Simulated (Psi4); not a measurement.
# U-revPBE/6-311+G(d,p) run of SiNH3Cl (SMILES [NH][SiH2]Cl)

Aim: the vertical ionisation energy of SiNH3Cl at U-revPBE/6-311+G**, from 2 runs. 

The results are computed with Psi4 1.11.

1 further run of the same task is left out (set aside as unsound or not needed).

## (1) The system as given

SiNH3Cl: 6 atoms, total charge 0, spin state doublet. As SMILES, `[NH][SiH2]Cl`. The coordinates come from a PBE0-D4/def2-TZVP relaxation. This is one conformer, not always the lowest.

Bond lengths: N1–Si2 1.739 Å, Si2–Cl3 2.043 Å, N1–H4 1.023 Å, Si2–H5 1.485 Å, Si2–H6 1.485 Å. Angles: N1–Si2–Cl3 109.2°, N1–Si2–H5 110.2°, N1–Si2–H6 110.2°, Cl3–Si2–H5 108.0°, Cl3–Si2–H6 108.0°, Si2–N1–H4 112.4°, H5–Si2–H6 111.2°.

## (2) Energy and gradient at U-revPBE/6-311+G(d,p)

The input, clh3nsi.xyz:

```xyz
6
ClH3NSi
N     -1.120700    -0.619300    -0.515800
Si     0.327700     0.083100     0.143100
Cl     1.532200    -1.405400     0.854900
H     -1.761400     0.086800    -0.887700
H      1.072900     0.808700    -0.916500
H     -0.008600     0.982100     1.275900
```

The input, calc.py:

```python
import psi4

psi4.set_memory(1600000000)
psi4.set_num_threads(1)
psi4.core.set_output_file('output.dat', False)

with open('clh3nsi.xyz') as f:
    atoms = ''.join(f.readlines()[2:])
molecule = psi4.geometry('0 2\n' + atoms + 'symmetry c1')

options = {'basis': '6-311+G**', 'reference': 'uks', 'puream': True, 'e_convergence': 1e-09, 'd_convergence': 1e-08, 'scf_type': 'pk', 'dft_radial_points': 99, 'dft_spherical_points': 590, 'maxiter': 200}
psi4.set_options(options)

E = psi4.gradient('revpbe')
print('gradient / Eh bohr^-1')
print(E.np.round(6))
for k, v in sorted(psi4.core.scalar_variables().items()):
    print(f'{k:45s} {v:18.10f}')
```

Command:

```bash
$ python calc.py
```

output.dat:

```text
[...]
  Running in c1 symmetry.
[...]
  Nuclear repulsion =  140.520318011058436
[...]
  Multiplicity = 2
[...]
  Nalpha       = 21
  Nbeta        = 20
[...]
    Number of basis functions: 100
[...]
   @UKS iter   1:  -805.27581788423345    4.62784e-01   1.18470e-02 DIIS/ADIIS
[...]
   @UKS iter  14:  -806.10858728183371   -8.07177e-12   5.71675e-09 DIIS
[...]
   @S^2 Observed:                7.531014797E-01
[...]
    Orbital Energies [Eh]
    ---------------------
    Alpha Occupied:
       1A   -100.703787     2A    -65.458951     3A    -14.029522
       4A     -9.186676     5A     -7.004991     6A     -6.997710
       7A     -6.997439     8A     -5.104690     9A     -3.511465
      10A     -3.508981    11A     -3.507951    12A     -0.791246
      13A     -0.758148    14A     -0.500725    15A     -0.411306
      16A     -0.369272    17A     -0.363362    18A     -0.295258
      19A     -0.292722    20A     -0.274386    21A     -0.272960
    Alpha Virtual:
      22A     -0.035414    23A     -0.023043    24A     -0.007402
      25A      0.017147    26A      0.020905    27A      0.041672
[...]
  @UKS Final Energy:  -806.10858728183371
   => Energetics <=
    Nuclear Repulsion Energy =            140.5203180110584356
    One-Electron Energy =               -1392.2869336737314825
    Two-Electron Energy =                 502.6851934004321265
    DFT Exchange-Correlation Energy =     -57.0271650195927791
    Empirical Dispersion Energy =           0.0000000000000000
    VV10 Nonlocal Energy =                  0.0000000000000000
    Total Energy =                       -806.1085872818337066
[...]
 Multipole Moments:
 ------------------------------------------------------------------------------------
     Multipole            Electronic (a.u.)      Nuclear  (a.u.)        Total (a.u.)
 ------------------------------------------------------------------------------------
 L = 1.  Multiply by 2.5417464519 to convert [e a0] to [Debye]
 Dipole X            :          2.8490937           -3.1561660           -0.3070723
 Dipole Y            :         -3.3116895            4.3344350            1.0227455
 Dipole Z            :          1.6672259           -1.8995543           -0.2323284
 Magnitude           :                                                    1.0928304
[...]
  -Total Gradient:
     Atom            X                  Y                   Z
    ------   -----------------  -----------------  -----------------
       1        0.004286833856     0.009646642680     0.001351277690
       2       -0.000483046947    -0.005380889060     0.000194077456
       3       -0.007751433142     0.008621554178    -0.004507342182
       4        0.005838534919    -0.005743690383     0.003334471760
       5       -0.003017213171    -0.003237626202     0.003989218360
       6        0.001104477966    -0.003899123966    -0.004373022328
[...]
```

The script printed:

```text
gradient / Eh bohr^-1
[[ 0.004287  0.009647  0.001351]
 [-0.000483 -0.005381  0.000194]
 [-0.007751  0.008622 -0.004507]
 [ 0.005839 -0.005744  0.003334]
 [-0.003017 -0.003238  0.003989]
 [ 0.001104 -0.003899 -0.004373]]
CURRENT ENERGY                                   -806.1085872818
CURRENT REFERENCE ENERGY                         -806.1085872818
DD SOLVATION ENERGY                                 0.0000000000
DFT FUNCTIONAL TOTAL ENERGY                      -806.1085872818
DFT TOTAL ENERGY                                 -806.1085872818
DFT VV10 ENERGY                                     0.0000000000
DFT XC ENERGY                                     -57.0271650196
GRID ELECTRONS ALPHA                               20.9999999706
GRID ELECTRONS BETA                                19.9999995855
GRID ELECTRONS TOTAL                               40.9999995561
NUCLEAR REPULSION ENERGY                          140.5203180111
ONE-ELECTRON ENERGY                             -1392.2869336737
PCM POLARIZATION ENERGY                             0.0000000000
PE ENERGY                                           0.0000000000
SCF ITERATION ENERGY                             -806.1085872818
SCF ITERATIONS                                     14.0000000000
SCF TOTAL ENERGY                                 -806.1085872818
TWO-ELECTRON ENERGY                               502.6851934004
XC GRID RADIAL POINTS                              99.0000000000
XC GRID SPHERICAL POINTS                          590.0000000000
XC GRID TOTAL POINTS                           337907.0000000000
```

It took 20 s on 1 thread of Intel Xeon 6975P-C (Granite Rapids), shared host; peak memory 0.79 GiB.

## (3) The singlet cation at the same level

The input, run.py:

```python
import psi4

psi4.set_memory('1600 MB')
psi4.set_num_threads(1)
psi4.core.set_output_file('output.dat', False)

mol = psi4.geometry("""
1 1
N     -2.11781607    -1.17030739    -0.97472074
Si     0.61926325     0.15703624     0.27041981
Cl     2.89543837    -2.65582110     1.61552686
H     -3.32856360     0.16402823    -1.67750988
H      2.02748716     1.52822152    -1.73193399
H     -0.01625164     1.85590003     2.41110156
units bohr
symmetry c1
no_reorient
no_com
""")

options = {'basis': '6-311+G**', 'reference': 'rks', 'puream': True, 'e_convergence': 1e-09, 'd_convergence': 1e-08, 'scf_type': 'pk', 'dft_radial_points': 99, 'dft_spherical_points': 590}
psi4.set_options(options)

energy_value = psi4.gradient("revpbe")
print('gradient / Eh bohr^-1')
print(energy_value.np.round(6))
```

Command:

```bash
$ python run.py
```

output.dat:

```text
[...]
  Running in c1 symmetry.
[...]
  Nuclear repulsion =  140.520317975682104
[...]
  Multiplicity = 1
[...]
  Nalpha       = 20
  Nbeta        = 20
[...]
    Number of basis functions: 100
[...]
   @RKS iter   1:  -804.54977647745079    1.18883e+00   1.25376e-02 ADIIS/DIIS
[...]
   @RKS iter  24:  -805.71121844478557   -1.81899e-12   1.32363e-09 DIIS
[...]
    Orbital Energies [Eh]
    ---------------------
    Doubly Occupied:
       1A   -100.945363     2A    -65.708169     3A    -14.314658
       4A     -9.426105     5A     -7.243975     6A     -7.239592
       7A     -7.235555     8A     -5.355254     9A     -3.761066
      10A     -3.759861    11A     -3.759140    12A     -1.036316
      13A     -0.989826    14A     -0.745999    15A     -0.658378
      16A     -0.611344    17A     -0.593385    18A     -0.521047
      19A     -0.517510    20A     -0.512788
[...]
  @RKS Final Energy:  -805.71121844478557
   => Energetics <=
    Nuclear Repulsion Energy =            140.5203179756821044
    One-Electron Energy =               -1382.1705229262734065
    Two-Electron Energy =                 492.6043484553802045
    DFT Exchange-Correlation Energy =     -56.6653619495743825
    Empirical Dispersion Energy =           0.0000000000000000
    VV10 Nonlocal Energy =                  0.0000000000000000
    Total Energy =                       -805.7112184447855725
[...]
 Multipole Moments:
 ------------------------------------------------------------------------------------
     Multipole            Electronic (a.u.)      Nuclear  (a.u.)        Total (a.u.)
 ------------------------------------------------------------------------------------
 L = 1.  Multiply by 2.5417464519 to convert [e a0] to [Debye]
 Dipole X            :        -41.6115888           41.7500972            0.1385084
 Dipole Y            :         48.1199918          -47.5944533            0.5255385
 Dipole Z            :        -23.4243403           23.4284465            0.0041062
 Magnitude           :                                                    0.5435000
[...]
  -Total Gradient:
     Atom            X                  Y                   Z
    ------   -----------------  -----------------  -----------------
       1        0.000958194601    -0.001064251153     0.000555374714
       2       -0.010794230163     0.026534733700    -0.007419470046
       3       -0.006800464864    -0.002764963611    -0.003135929404
       4        0.013107459578    -0.008169112176     0.007112709964
       5       -0.003661409534    -0.006395946693     0.012417776992
       6        0.007169753754    -0.008133930692    -0.009541187780
[...]
```

Standard output:

```text
gradient / Eh bohr^-1
[[ 0.000958 -0.001064  0.000555]
 [-0.010794  0.026535 -0.007419]
 [-0.0068   -0.002765 -0.003136]
 [ 0.013107 -0.008169  0.007113]
 [-0.003661 -0.006396  0.012418]
 [ 0.00717  -0.008134 -0.009541]]
```

It took 21 s on 1 thread of Intel Xeon 6975P-C (Granite Rapids), shared host; peak memory 0.79 GiB.

## (4) Summary of results

Level: U-revPBE/6-311+G**.

```
                                           quantity          value
                      doublet SiNH3Cl: total energy  -806.10859 Eh
                     doublet SiNH3Cl: dipole moment         2.78 D
doublet SiNH3Cl: HOMO energy (highest over α and β)       -6.95 eV
 doublet SiNH3Cl: LUMO energy (lowest over α and β)       -5.23 eV
                              doublet SiNH3Cl: ⟨S²⟩          0.753
          doublet SiNH3Cl: largest force on an atom     0.640 eV/Å
                       singlet cation: total energy  -805.71122 Eh
                        singlet cation: HOMO energy      -13.95 eV
                        singlet cation: LUMO energy      -13.72 eV
                      singlet cation: HOMO–LUMO gap        0.24 eV
           singlet cation: largest force on an atom     1.522 eV/Å
 vertical ionisation energy (to the singlet cation)      10.813 eV
```

In words: The vertical ionisation energy comes to 10.81 eV (249 kcal/mol). The largest force (doublet SiNH3Cl) is 0.64 eV/Å: the shape isn't a stationary point for this species at this level. Only the singlet of the ionised species was computed; a triplet could lie lower.
